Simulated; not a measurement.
# One shape, several levels: [AlH4]− (SMILES [H][Al-]([H])([H])[H])

Aim: a comparison of 6 runs (PBE0/3-21G, SVWN5/6-31G, r2SCAN0/6-31G, wB97M-V/6-31G, wB97X/3-21G, UMP2/3-21G) of [AlH4]−. 

Program for the calculation: unnamed code.

6 further runs of the same task are left out: 6 that didn't finish.

### 1 The system as given

[AlH4]−: 5 atoms, total charge -1, spin state singlet. SMILES: `[H][Al-]([H])([H])[H]`. The H2–Al1 distance was set to 2.441 Å, away from the relaxed value. At this shape a bond of the SMILES string is far longer than usual.

Bond lengths: Al1–H3 1.628 Å, Al1–H4 1.628 Å, Al1–H5 1.628 Å. Angles: H3–Al1–H4 109.3°, H3–Al1–H5 109.5°, H4–Al1–H5 109.6°.

### 2 A single-point energy at PBE0/3-21G (run 1)

job.yaml reads:

```yaml
crystal:
  periodic: [false, false, false]
  atoms:
    - {symbol: Al, position_ang: [-0.008605, 0.008040, -0.813582]}
    - {symbol: H, position_ang: [0.012860, -0.019320, 1.627070]}
    - {symbol: H, position_ang: [1.522885, 0.022120, -1.366452]}
    - {symbol: H, position_ang: [-0.781065, 1.343240, -1.333712]}
    - {symbol: H, position_ang: [-0.774695, -1.317600, -1.367622]}
basis:
  gaussian:
    orbitals: 3-21G.json
total_charge: -1
hamiltonian:
  xc: {name: PBE0}
accuracy: high
```

The basis set 3-21G is read from a file made from the Basis Set Exchange's data (not shown).

Started as:

```bash
$ dft run job.yaml --threads 1 --pin off --max-ram 2610MiB --events-out events.jsonl --progress --plain --runs-dir runs
```

The log of the run:

```text
Warning: RAYON_NUM_THREADS=1 ignored (pool sized by the plan → 1); use --threads N
Functional definition: PBE0
  name "PBE0"
  parameter a = 0.25
  parameter kappa = 0.804
  parameter beta = 0.06672455060314922
  exchange = (1 - a)*pbe_x(kappa = kappa, mu = beta*pi^2/3) + a*exact_x
  correlation = pbe_c(beta = beta)
421 factors; integrals over basis functions are off by at most 2.4e-9 eV
mean field evaluation 1: about -6620.1821 eV, gradient 9.4e0 eV
mean field evaluation 2: about -6620.2846 eV, gradient 8.0e0 eV
mean field evaluation 4: about -6620.6967 eV, gradient 1.3e-1 eV
mean field evaluation 8: about -6620.6935 eV, gradient 2.3e-3 eV
mean field evaluation 16: about -6620.6935 eV, gradient 1.1e-8 eV
mean field -6620.69354011 eV, -243.3059999320 hartree, gradient 1.1e-8 eV, S^2 0.000000; 0 other end points of the search recorded, 0 dependent functions left out
reference -6620.69354291 eV, -243.3060000345 hartree; 9, 9 occupied and 12, 12 virtual orbitals, 421 factors
Total energy: -6620.69354291 eV, -243.3060000345 hartree
```

It took 0.93 s on 1 thread of Arm Neoverse V1, shared host.

### 3 A single-point energy at SVWN5/6-31G (run 2)

in.yaml reads:

```yaml
crystal:
  periodic: [false, false, false]
  atoms:
    - {symbol: Al, position_ang: [-0.008605, 0.008040, -0.813582]}
    - {symbol: H, position_ang: [0.012860, -0.019320, 1.627070]}
    - {symbol: H, position_ang: [1.522885, 0.022120, -1.366452]}
    - {symbol: H, position_ang: [-0.781065, 1.343240, -1.333712]}
    - {symbol: H, position_ang: [-0.774695, -1.317600, -1.367622]}
basis:
  gaussian:
    orbitals: 6-31G
total_charge: -1
hamiltonian:
  xc: {name: SVWN5}
accuracy: high
```

Started as:

```bash
$ dft run in.yaml --threads 1 --pin off --max-ram 2610MiB --events-out events.jsonl --progress --plain --runs-dir runs
```

The log of the run:

```text
Warning: RAYON_NUM_THREADS=1 ignored (pool sized by the plan → 1); use --threads N
Functional definition: SVWN5
  name "SVWN5"
  exchange = slater_x
  correlation = vwn5_c
480 factors; integrals over basis functions are off by at most 2.9e-9 eV
mean field evaluation 1: about -6629.1991 eV, gradient 1.2e1 eV
mean field evaluation 2: about -6628.1027 eV, gradient 1.6e1 eV
mean field evaluation 4: about -6629.9833 eV, gradient 6.1e-1 eV
mean field evaluation 8: about -6629.9820 eV, gradient 9.2e-4 eV
mean field evaluation 16: about -6629.9820 eV, gradient 7.3e-9 eV
mean field -6629.98196637 eV, -243.6473433009 hartree, gradient 7.2e-9 eV, S^2 0.000000; 0 other end points of the search recorded, 0 dependent functions left out
reference -6629.98197022 eV, -243.6473434422 hartree; 9, 9 occupied and 12, 12 virtual orbitals, 480 factors
Total energy: -6629.98197022 eV, -243.6473434422 hartree
```

It took 0.75 s on 1 thread of Arm Neoverse V1, shared host.

### 4 The energy at r2SCAN0/6-31G (run 3)

molecule.yaml reads:

```yaml
crystal:
  periodic: [false, false, false]
  atoms:
    - {symbol: Al, position_ang: [-0.008605, 0.008040, -0.813582]}
    - {symbol: H, position_ang: [0.012860, -0.019320, 1.627070]}
    - {symbol: H, position_ang: [1.522885, 0.022120, -1.366452]}
    - {symbol: H, position_ang: [-0.781065, 1.343240, -1.333712]}
    - {symbol: H, position_ang: [-0.774695, -1.317600, -1.367622]}
basis:
  gaussian: {orbitals: 6-31G}
total_charge: -1
hamiltonian: {xc: {name: r2SCAN0}}
accuracy: high
```

Started as:

```bash
$ dft run molecule.yaml --threads 1 --pin off --max-ram 2610MiB --events-out events.jsonl --progress --plain --runs-dir runs
```

The log of the run:

```text
Warning: RAYON_NUM_THREADS=1 ignored (pool sized by the plan → 1); use --threads N
Functional definition: r2SCAN0
  name "r2SCAN0"
[... 1 set-up line as earlier in the session ...]
  parameter k0 = 0.174
  parameter k1 = 0.065
  parameter a1 = 4.9479
  exchange = (1 - a)*r2scan_x(k0 = k0, k1 = k1, a1 = a1) + a*exact_x
  correlation = r2scan_c
480 factors; integrals over basis functions are off by at most 2.9e-9 eV
mean field evaluation 1: about -6658.6502 eV, gradient 8.8e0 eV
mean field evaluation 2: about -6658.8366 eV, gradient 6.4e0 eV
mean field evaluation 4: about -6659.1087 eV, gradient 9.3e-2 eV
mean field evaluation 8: about -6659.1076 eV, gradient 1.8e-3 eV
mean field evaluation 16: about -6659.1076 eV, gradient 9.6e-9 eV
mean field -6659.10756729 eV, -244.7176893929 hartree, gradient 9.6e-9 eV, S^2 0.000000; 0 other end points of the search recorded, 0 dependent functions left out
reference -6659.10756810 eV, -244.7176894224 hartree; 9, 9 occupied and 12, 12 virtual orbitals, 480 factors
Total energy: -6659.10756810 eV, -244.7176894224 hartree
```

Wall time 2.3 s (1 thread of Arm Neoverse V1, shared host); peak memory 0.13 GiB.

Runs 4 to 5 aren't shown in full; the table further down has their settings and results.

### 5 A single-point energy at UMP2/3-21G (run 6)

run.yaml reads:

```yaml
crystal:
  periodic: [false, false, false]
  atoms:
    - symbol: Al
      position_ang: [-0.008605, 0.008040, -0.813582]
    - symbol: H
      position_ang: [0.012860, -0.019320, 1.627070]
    - symbol: H
      position_ang: [1.522885, 0.022120, -1.366452]
    - symbol: H
      position_ang: [-0.781065, 1.343240, -1.333712]
    - symbol: H
      position_ang: [-0.774695, -1.317600, -1.367622]
basis:
  gaussian: {orbitals: 3-21G.json}
total_charge: -1
magnetization: {spin_polarized: true, initial_magnetization: 0}
correlation: {method: mp2, frozen_orbitals: {Al: 5, H: 0}}
accuracy: high
```

The basis set 3-21G is read from a file made from the Basis Set Exchange's data (not shown).

Started as:

```bash
$ dft run run.yaml --threads 1 --pin off --max-ram 2610MiB --events-out events.jsonl --progress --plain --runs-dir runs
```

The log of the run:

```text
Warning: RAYON_NUM_THREADS=1 ignored (pool sized by the plan → 1); use --threads N
Functional definition: HF
  name "HF"
  exchange = exact_x
  correlation = 0
421 factors; integrals over basis functions are off by at most 2.4e-9 eV
mean field evaluation 1: about -6607.1259 eV, gradient 6.4e0 eV
mean field evaluation 2: about -6607.1274 eV, gradient 6.4e0 eV
mean field evaluation 4: about -6607.6746 eV, gradient 2.9e-1 eV
mean field evaluation 8: about -6607.6762 eV, gradient 1.1e-8 eV
mean field evaluation 16: about -6607.6759 eV, gradient 9.0e-2 eV
mean field -6607.67621942 eV, -242.8276222198 hartree, gradient 1.5e-8 eV, S^2 0.000000; 2 other end points of the search recorded, 0 dependent functions left out
5 core orbitals not correlated: weight in the atoms' cores, before any rotation towards them, 1.000 or more for the frozen orbitals, at most 0.000 for the correlated occupied ones
reference -6607.67621942 eV, -242.8276222198 hartree; 4, 4 occupied and 12, 12 virtual orbitals, 421 factors
second order -1.53744692 eV of doubles, -0.00000000 eV of singles
Total energy: -6609.21366634 eV, -242.8841223521 hartree
```

Wall time 0.16 s (1 thread of Arm Neoverse V1, shared host).

### 6 The series

```csv
run,level,frozen core orbitals,energy (Eh),wall time
1,PBE0/3-21G,–,-243.306000,0.93 s
2,SVWN5/6-31G,–,-243.647343,0.75 s
3,r2SCAN0/6-31G,–,-244.717689,2.3 s
4,wB97M-V/6-31G,–,-244.714313,14 s
5,wB97X/3-21G,–,-243.418051,3.9 s
6,UMP2/3-21G,5,-242.884122,0.16 s
```

### 7 Summary of results

| quantity | value |
| --- | --- |
| run 6: total energy | -242.88412 Eh |
| run 6: correlation energy (5 core orbitals frozen) | -56.5 mEh |

**Reading.** Totals of different functionals can't be ranked against each other. All runs together took 22 s, the longest 14 s.
